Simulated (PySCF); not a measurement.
Gas-phase reaction: 4 CH₄ + 3 C₄H₈ (1-butene) → 4 C₄H₁₀ (n-butane)

Computed with PySCF and rigid-rotor harmonic-oscillator thermochemistry at 1 bar. The comparison is the NASA 1993 polynomial table, which mixes measured and estimated data. † marks an energy on the PBE0/def2-TZVP geometry and frequencies. CCSD(T) freezes the core. All species are closed-shell singlets. CCSD(T) isn't extrapolated to the basis-set limit.

CCSD(T)/def2-SVP† gives ΔH°(298 K) = -242.0 kJ.

What does ωB97X-V/def2-TZVP† give, and where does the table lie?

ωB97X-V/def2-TZVP†: -250.6 kJ. Table: -203.1 kJ.
